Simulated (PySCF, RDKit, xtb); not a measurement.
**AlBNH3: a search for the lowest isomer**

Only the formula AlBNH3 is given. Aim: find the structure of lowest free energy at 298.15 K, then its properties.

Plan: many cheap relaxations first (GFN2-xTB), then density-functional screening, relaxation at PBE0-D4/def2-SVP, vibrations (at GFN2-xTB) and a final energy. The numbers are computed, not measured.

1 further run of the same task is left out (set aside as unsound or not needed).

**1. Candidates**

A program enumerates the bonding patterns with one Lewis structure each (two rings at most, one unusual centre or charged pair), with their diastereomers. O–O, O–halogen and N–halogen bonds and N–N–N chains are not drawn. That gives 17 candidates.

c016 B#[N+][AlH3-]; c038 B[N-][AlH+]; c175 [B][NH][AlH2] (triplet); c280 N[BH][Al]; c376 B[NH][Al] (triplet); c536 B=[N][AlH2]; c551 [BH2-]1[NH][Al+]1; c558 [B][NH][AlH2]; c594 [B][AlH][NH2] (triplet); c603 N[BH][Al] (triplet); c754 [BH]1[NH][AlH]1; c805 [BH2][Al+][NH-]; c829 B[NH][Al]; c845 [B]1=[NH+][AlH2-]1; c877 N=[BH-][AlH+]; c894 N=[B][AlH2]; c986 [B][AlH][NH2].

Candidates are built by distance geometry, with a force field where one applies, in up to four conformers (letters a to d). 6 starts with atoms placed at random are added, to find patterns that the rules miss.

**2. Search with GFN2-xTB**

All 27 starts are relaxed the same way. One of them, c894a (enumerated, embedded by distance geometry), in full:

Contents of start.xyz:

```xyz
6
c894a
Al     0.186172     0.462224    -0.294933
B     -0.159161     0.541568     1.827036
N     -0.639812    -0.211779     2.910916
H     -0.525907     0.331019     3.757902
H     -0.167180    -0.857684    -1.084741
H      0.351048     1.864820    -0.945943
```

Command:

```
$ xtb start.xyz --gfn 2 --opt
```

The log of the run, cut to the lines that bear on the results:

```text
* xtb version 6.7.1
[...]
          :  # basis functions                  21          :
[...]
          :  # electrons                        14          :
[...]
          :  Hamiltonian                  GFN2-xTB          :
[...]
          :  net charge                          0          :
          :  unpaired electrons                  0          :
[...]
   *** convergence criteria satisfied after 15 iterations ***
[...]
   *** GEOMETRY OPTIMIZATION CONVERGED AFTER 16 ITERATIONS ***
[...]
   *** convergence criteria satisfied after 3 iterations ***
[...]
         ::                     SUMMARY                     ::
         :::::::::::::::::::::::::::::::::::::::::::::::::::::
         :: total energy              -6.725972877733 Eh    ::
         :: gradient norm              0.000828795102 Eh/a0 ::
         :: HOMO-LUMO gap              3.983654247783 eV    ::
         ::.................................................::
         :: SCC energy                -6.830834697814 Eh    ::
         :: -> isotropic ES            0.045300451424 Eh    ::
         :: -> anisotropic ES          0.004673926694 Eh    ::
         :: -> anisotropic XC         -0.001822211971 Eh    ::
         :: -> dispersion             -0.002337539870 Eh    ::
         :: repulsion energy           0.104861820081 Eh    ::
         :: add. restraining           0.000000000000 Eh    ::
         :: total charge              -0.000000000000 e     ::
         :::::::::::::::::::::::::::::::::::::::::::::::::::::
[...]
         7        2.0000           -0.3793114             -10.3216 (HOMO)
         8                         -0.2329148              -6.3379 (LUMO)
[...]
          | TOTAL ENERGY               -6.725972877733 Eh   |
          | GRADIENT NORM               0.000828795102 Eh/α |
          | HOMO-LUMO GAP               3.983654247783 eV   |
           -------------------------------------------------
[...]
```

**3. The minima found**

27 of the 27 relaxations converged; the search merged 9 into others by its test of bonds and energy. 18 distinct structures remain:

```tsv
label	start	SMILES after	spin	energy (kcal/mol)	note
c536a	drawn and random	B=[N][AlH2]	singlet	0.0	
c829a	drawn	B[NH][Al]	singlet	37.2	
c894a	drawn	N=[B][AlH2]	singlet	43.7	
c038a	drawn and random	B[N-][AlH+]	singlet	44.5	
c558a	drawn	[B]1=[NH+][AlH2-]1	singlet	48.5	bonds changed
c754a	drawn	[BH]1[NH][AlH]1	singlet	55.3	
c877a	drawn	N=[BH-][AlH+]	singlet	76.6	
c211	random and drawn	[BH2][Al+][NH-]	singlet	78.5	
c016a	drawn	B#[N+][AlH3-]	singlet	82.9	
c175a	drawn	[BH][NH][AlH] ‡	triplet	100.2	bonds changed
c175b	drawn	[BH][NH][AlH] ‡	triplet	100.6	bonds changed
c280a	drawn	N[BH][Al]	singlet	101.2	
c494	random	[NH2][B][AlH] ‡	singlet	105.2	
c376a	drawn	[BH2-]1[NH][Al+]1	triplet	110.8	bonds changed
c376b	drawn	B[NH][Al]	triplet	111.5	
c603b	drawn	N[BH][Al]	triplet	129.2	
c986a	drawn	[B][AlH][NH2]	singlet	139.8	
c594a	drawn	[B][AlH][NH2]	triplet	150.6
```

‡ marks the bonded skeleton alone, with all bonds drawn single: no Lewis structure was assigned that passes a check against the bond lengths.

GFN2-xTB has no spin polarisation, so it can't rank spin states and is rough for open shells.

**4. Second filter: single points**

A choice of the minima (the low ones first, few conformers of a pattern, up to a cap) and the lowest that fell apart get a single point at r2SCAN-D4/def2-SVP on the tight-binding geometry, and one at HF/STO-3G for comparison. Some singlets are also tried as triplets at the same geometry (label ending in t). The first, c536a:

Contents of job.py:

```python
from pyscf import gto, dft

mol = gto.Mole()
mol.atom = [
    ('Al', (0.278774, 0.180089, -0.105730)),
    ('B', (-0.810509, 0.645690, 2.701330)),
    ('N', (-0.356790, 0.449630, 1.535602)),
    ('H', (-1.222126, 0.819804, 3.752416)),
    ('H', (0.769520, -1.209879, -0.560802)),
    ('H', (0.362297, 1.329374, -1.131822)),
]
mol.max_memory = 3720
mol.verbose = 3
mol.basis = 'def2-svp'
mol.build()

mf = dft.RKS(mol)
mf.xc = 'r2scan'
mf = mf.density_fit(auxbasis='def2-universal-jkfit')
mf.max_cycle = 100
mf.conv_tol = 1e-09
mf.disp = 'd4'
mf.grids.level = 3
mf.kernel()
if not mf.converged:
    mf = mf.newton().run(mf.mo_coeff, mf.mo_occ)

e_final = mf.e_tot
print(f'total energy: {e_final:.8f} hartree')
```

Command:

```
$ OMP_NUM_THREADS=2 python job.py
```

The log of the run:

```text
converged SCF energy = -323.642661421247
total energy: -323.64266142 hartree
```

Wall time 3.3 s (2 threads of Arm Neoverse V2, shared host); peak memory 0.32 GiB.

Relative energies in kcal/mol, each column from its lowest structure that stays in one piece:

```tsv
label	SMILES	spin	GFN2-xTB	HF/STO-3G	r2SCAN-D4/def2-SVP
c829a	B[NH][Al]	singlet	37.2	3.0	0.0
c536a	B=[N][AlH2]	singlet	0.0	0.0	0.2
c894a	N=[B][AlH2]	singlet	43.7	37.4	26.5
c038a	B[N-][AlH+]	singlet	44.5	67.3	44.4
c829at	B[NH][Al]	triplet	–	–	51.8
c536at	B=[N][AlH2]	triplet	–	–	104.7
c894at	N=[B][AlH2]	triplet	–	–	118.2
```

(Part 1 of 3 ends here.)
